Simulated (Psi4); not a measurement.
# wB97M-V/def2-SVPD run of BH2ClO (SMILES OBCl)

Aim: the vertical singlet–triplet gap of BH2ClO at wB97M-V/def2-SVPD, from 2 runs. 

The results are computed with Psi4 1.11.

**1. The system as given**

BH2ClO has 5 atoms, charge 0, and is taken as a singlet. SMILES: `OBCl`. Geometry: relaxed at PBE0-D4/def2-TZVP. This is one conformer, not always the lowest.

Bond lengths: O1–B2 1.340 Å, B2–Cl3 1.766 Å, O1–H4 0.963 Å, B2–H5 1.189 Å. Angles: O1–B2–Cl3 121.0°, O1–B2–H5 119.8°, Cl3–B2–H5 119.2°, B2–O1–H4 113.9°.

**2. The energy at wB97M-V/def2-SVPD**

Contents of input.json:

```json
{
  "schema_name": "qcschema_input",
  "schema_version": 1,
  "molecule": {
    "schema_name": "qcschema_molecule",
    "schema_version": 2,
    "symbols": ["O", "B", "Cl", "H", "H"],
    "geometry": [-1.63140056, -1.16898458, -0.00548021, 0.7162062, -0.25927042, 0.26059323, 1.49023802, 2.82703028, -0.74700874, -2.79244829, 0.00226767, -0.77422079, 2.31170197, -1.54031576, 1.18788184],
    "molecular_charge": 0,
    "molecular_multiplicity": 1,
    "fix_symmetry": "c1",
    "fix_com": true,
    "fix_orientation": true
  },
  "driver": "energy",
  "model": {
    "method": "wb97m-v",
    "basis": "def2-SVPD"
  },
  "keywords": {
    "puream": true,
    "e_convergence": 1e-09,
    "d_convergence": 1e-08,
    "scf_type": "pk",
    "dft_radial_points": 99,
    "dft_spherical_points": 590
  }
}
```

On the command line:

```console
$ psi4 --qcschema input.json -n 1 --memory 1600MB
```

stdout:

```text
[...]
  Running in c1 symmetry.
[...]
  Nuclear repulsion =   84.721670250700868
[...]
  Multiplicity = 1
[...]
  Nalpha       = 16
  Nbeta        = 16
[...]
    Number of basis functions: 86
[...]
   @RKS iter   1:  -561.19393825654026   -4.06327e-01   6.18508e-03 DIIS/ADIIS
[...]
   @RKS iter  11:  -561.30432013059021   -8.41283e-12   7.82703e-09 DIIS
[...]
    Orbital Energies [Eh]
    ---------------------
    Doubly Occupied:
       1A   -101.859384     2A    -19.396328     3A     -9.658267
       4A     -7.367598     5A     -7.363121     6A     -7.361816
       7A     -6.994236     8A     -1.180396     9A     -0.964490
      10A     -0.710531    11A     -0.589347    12A     -0.555535
      13A     -0.519669    14A     -0.462387    15A     -0.439801
      16A     -0.424726
[...]
  @RKS Final Energy:  -561.30432013059021
   => Energetics <=
    Nuclear Repulsion Energy =             84.7216702507008677
    One-Electron Energy =                -940.7867866927575733
    Two-Electron Energy =                 325.9587267006937168
    DFT Exchange-Correlation Energy =     -31.3299164155738019
    Empirical Dispersion Energy =           0.0000000000000000
    VV10 Nonlocal Energy =                  0.1319860263465432
    Total Energy =                       -561.3043201305903267
[...]
 Multipole Moments:
 ------------------------------------------------------------------------------------
     Multipole            Electronic (a.u.)      Nuclear  (a.u.)        Total (a.u.)
 ------------------------------------------------------------------------------------
 L = 1.  Multiply by 2.5417464519 to convert [e a0] to [Debye]
 Dipole X            :        -15.7839268           15.3831265           -0.4008003
 Dipole Y            :        -35.8155940           35.8732379            0.0576439
 Dipole Z            :         10.8972849          -11.0263631           -0.1290781
 Magnitude           :                                                    0.4249998
[...]
```

The result, in JSON:

```text
{
 "driver": "energy",
 "model": {
  "method": "wb97m-v",
  "basis": "def2-SVPD"
 },
 "success": true,
 "return_result": -561.3043201305902,
 "properties": {
  "calcinfo_nbasis": 86,
  "calcinfo_nmo": 86,
  "calcinfo_nalpha": 16,
  "calcinfo_nbeta": 16,
  "calcinfo_natom": 5,
  "nuclear_repulsion_energy": 84.72167025070087,
  "return_energy": -561.3043201305902,
  "scf_one_electron_energy": -940.7867866927576,
  "scf_two_electron_energy": 325.9587267006937,
  "scf_vv10_energy": 0.13198602634654316,
  "scf_xc_energy": -31.329916415573802,
  "scf_dipole_moment": [-0.40080027738425095, 0.05764389024123773, -0.12907812317063438],
  "scf_total_energy": -561.3043201305902,
  "scf_iterations": 11
 }
}
```

Wall time 72 s (1 thread of Intel Xeon Platinum 8375C at 2.90GHz (Ice Lake), shared host); peak memory 0.93 GiB.

**3. The triplet, same level**

Contents of run.py:

```python
import psi4

psi4.set_memory('1600 MB')
psi4.set_num_threads(1)
psi4.set_output_file('run.log', False)

mol = psi4.geometry("""
0 3
O
B 1 1.339731
Cl 2 1.766187 1 121.03681
H 1 0.962874 2 113.87792 3 -0.00429
H 2 1.188771 1 119.80521 4 -179.99979
symmetry c1
""")

options = {'reference': 'uks', 'puream': True, 'e_convergence': 1e-09, 'd_convergence': 1e-08, 'scf_type': 'pk', 'dft_radial_points': 99, 'dft_spherical_points': 590, 'maxiter': 200}
psi4.set_options(options)

energy_value, wavefunction = psi4.energy('wb97m-v/def2-SVPD', return_wfn=True)
print(f'wb97m-v/def2-SVPD energy: {energy_value:.10f} Eh')
```

On the command line:

```console
$ python run.py
```

run.log:

```text
[...]
  Running in c1 symmetry.
[...]
  Nuclear repulsion =   84.721676091861752
[...]
  Multiplicity = 3
[...]
  Nalpha       = 17
  Nbeta        = 15
[...]
    Number of basis functions: 86
[...]
   @UKS iter   1:  -560.86382403336597   -7.62132e-02   7.28845e-03 DIIS/ADIIS
[...]
   @UKS iter  18:  -561.04204075860150   -1.06866e-11   9.15005e-09 DIIS
[...]
   @S^2 Observed:                2.005070356E+00
[...]
    Orbital Energies [Eh]
    ---------------------
    Alpha Occupied:
       1A   -101.941537     2A    -19.352663     3A     -9.736021
       4A     -7.452681     5A     -7.441012     6A     -7.437321
       7A     -6.939446     8A     -1.145139     9A     -1.024476
      10A     -0.692212    11A     -0.617303    12A     -0.570687
      13A     -0.521414    14A     -0.498394    15A     -0.468867
      16A     -0.466896    17A     -0.176669
    Alpha Virtual:
      18A      0.035108    19A      0.066561    20A      0.074265
      21A      0.095415    22A      0.118117    23A      0.122700
      24A      0.139251    25A      0.164517    26A      0.166792
[...]
  @UKS Final Energy:  -561.04204075860150
   => Energetics <=
    Nuclear Repulsion Energy =             84.7216760918617524
    One-Electron Energy =                -939.9518999528889935
    Two-Electron Energy =                 325.3472622692469258
    DFT Exchange-Correlation Energy =     -31.2906172877275068
    Empirical Dispersion Energy =           0.0000000000000000
    VV10 Nonlocal Energy =                  0.1315381209063376
    Total Energy =                       -561.0420407586015017
[...]
 Multipole Moments:
 ------------------------------------------------------------------------------------
     Multipole            Electronic (a.u.)      Nuclear  (a.u.)        Total (a.u.)
 ------------------------------------------------------------------------------------
 L = 1.  Multiply by 2.5417464519 to convert [e a0] to [Debye]
 Dipole X            :         -0.0000117           -0.0000141           -0.0000259
 Dipole Y            :         -2.3369599            1.5357553           -0.8012047
 Dipole Z            :          2.1288476           -1.9090099            0.2198378
 Magnitude           :                                                    0.8308174
[...]
```

Standard output:

```text
wb97m-v/def2-SVPD energy: -561.0420407586 Eh
```

Run time: 2.1 min. Hardware: 1 thread of Intel Xeon Platinum 8375C at 2.90GHz (Ice Lake), shared host; peak memory 0.93 GiB.

**4. Outcome**

At wB97M-V/def2-SVPD:

| quantity | value |
| --- | --- |
| singlet: total energy | -561.30432 Eh |
| singlet: dipole moment | 1.08 D |
| singlet: HOMO energy | -11.56 eV |
| singlet: LUMO energy | 0.92 eV |
| singlet: HOMO–LUMO gap | 12.48 eV |
| triplet: total energy | -561.04204 Eh |
| triplet: dipole moment | 2.11 D |
| triplet: HOMO energy (highest over α and β) | -4.81 eV |
| triplet: ⟨S²⟩ | 2.005 |
| vertical energy of the triplet above the singlet | 7.137 eV |

In words: At this shape the triplet lies 7.14 eV (165 kcal/mol) above the singlet.
